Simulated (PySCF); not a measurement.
The PySCF input:
```python
from pyscf import gto, scf, dft

mol = gto.M(
    atom='''
C    -0.04236295    0.94301768    0.11643630
C     1.46068694    0.70302549   -0.00366344
Cl   -0.80766603   -0.77835367    0.01458756
H    -0.36931829    1.35703846   -0.87902207
H     1.94738318    1.68689299   -0.01568052
H     1.83394692    0.15833098    0.87083844
H     1.80836665    0.15349103   -0.90076143
''',
    basis='6-31g**',
    charge=-1,
    spin=2,
    verbose=4,
)

mf = dft.ROKS(mol)
mf.xc = 'pbe0'
mf.kernel()
```

Question: What is the computed number of basis functions (PBE0/6-31G**)?

Answer: 66

Question: What Mulliken (on the basis functions themselves) charges in atom order does PBE0/6-31G** give?

Answer: C1 -0.30, C2 -0.34, Cl3 -0.57, H4 0.03, H5 0.05, H6 0.07, H7 0.07

Question: Give the nuclear repulsion energy at the level PBE0/6-31G**.

Answer: 92.2287 Eh

Question: Predict the total energy from PBE0/6-31G**.

Answer: -538.3705 Eh

The highest occupied level of this triplet anion lies at +0.25 Eh, so its outermost electron isn't bound: only the small basis without diffuse functions holds it, and the total energy and charges depend on that basis.

These values belong to the state on which the SCF converged, which isn't shown to be the lowest.
